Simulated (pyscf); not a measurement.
This saddle point was located with ωB97X-D3(BJ)/def2-SVP in PySCF.

```xyz
10

O      0.9080     0.0436     0.7605
Nb    -0.8756     0.2843     0.4035
Cl    -0.4547    -2.1945    -0.7935
Cl    -2.9800     0.1828    -0.6244
Cl    -1.6478    -0.9090     2.1897
Cl    -1.0802     2.4233     1.0886
H      1.7574    -0.3600     0.5475
O     -0.2609     0.4015    -1.5341
H     -0.2147    -1.0002    -1.5305
H     -0.9709     0.6501    -2.1453
```

Surface: singlet, charge 0. Lowest wavenumbers (cm⁻¹): 582i, 48, 98, 110, 132.

**Question.** Which two sides does it connect, and which bonds change?

**Answer.** HO–Nb(Cl)(Cl)(Cl)–Cl + H₂O ⇌ HO–Nb(OH)(Cl)(Cl)–Cl + HCl, a four-centre exchange read from left to right: Cl–Nb, H–O broken and Nb–O, Cl–H formed. At ωB97M-D3(BJ)/def2-TZVP it lies +0.08 eV from the left side and +0.19 eV from the right (each side as separated species at their lowest minima found). On the reactant side the descent ends in an adduct with a Nb–O contact, 0.87 eV under the separated species and 0.93 eV under the saddle at ωB97X-D3(BJ)/def2-TZVP. On the product side the descent ends in an adduct with a Cl–Nb contact, 0.18 eV under the separated species and 0.21 eV under the saddle at ωB97X-D3(BJ)/def2-TZVP. What is counted as formed (Nb–O) is already present as a longer contact in the reactant adduct; forming that adduct is a step of its own. What is counted as broken (Cl–Nb) persists as a longer contact in the product adduct; parting that adduct is a step of its own. This is the saddle that the search found; another between the same sides may lie lower. Elements past Kr carry the def2 core potentials, without spin-orbit coupling.
